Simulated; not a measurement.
**HSiB, singlet: the ladder up to full CI**

Geometry: a point of a breathe scan, not a stationary point.

```yaml
atoms:
  - { symbol: Si, position_ang: [0.0000, 0.0000, 0.3066] }
  - { symbol: B, position_ang: [0.0000, 0.0000, -3.2812] }
  - { symbol: H, position_ang: [0.0000, 0.0000, 2.9746] }
```

Basis 6-31G. Only valence electrons are correlated (noble-gas cores frozen), which leaves 8 electrons in 18 orbitals. R marks a restricted (for open shells ROHF) determinant, U an unrestricted one.

Full CI is exact within this basis and frozen core; it isn't the basis-set limit. The frozen core follows each run's orbitals, which can shift R against U totals by a few meV.

Unrestricted rows (U) aren't spin-pure: their determinants' ⟨S²⟩ exceeds S(S+1) by up to 1.01, so they mix in states of higher spin. Coupled cluster chose its determinant by trial CCSD, here up to 1.10 eV above the lowest Hartree–Fock solution of its kind.

The UHF ⟨S²⟩ is 1.788. The ⟨S²⟩ of the determinant under UCCSD is 1.009. The T1 diagnostic (RCCSD) is 0.0926 and the largest doubles amplitude (RCCSD) is 0.790.

Task: From what is known of these methods and the diagnostics, rank them by the size of their error in total energy against full CI in 6-31G, smallest first (an estimate: the text doesn't fix the numbers).
A. CISD
B. CISDTQ
C. UCCSD(T)
D. UCCSD

Result: C (2.6 kJ/mol), D (8.9 kJ/mol), B (17.6 kJ/mol), A (152.8 kJ/mol).

All errors are against full CI in 6-31G. With T1 at 0.093 and a doubles amplitude of 0.79 one determinant is a poor start. Within each family the higher level lies nearer, as is usual though not guaranteed.

The full-CI state has the irrep A1 of C2v, in the program's axes (one component, if the state is degenerate).

Its occupations show that no single determinant describes this state well.

Natural occupations of full CI about the gap: 1.948 1.886 1.695 0.681 0.587 0.435 0.377 0.300 0.057 0.008; effectively unpaired electrons, Σ n²(2−n)², 2.93.

Run times: 25 timed runs behind this (inputs of 3 atoms; 3 unconverged or failed) lasted 0.69 s to 7.9 min of wall time each (median 7 s), on one thread of Arm Neoverse V1. Launch command: `dft run in.yaml --threads 1 --pin off --events-out ev --progress --plain --max-ram 2393MiB`. The hosts were shared with other jobs. The program was a development build.
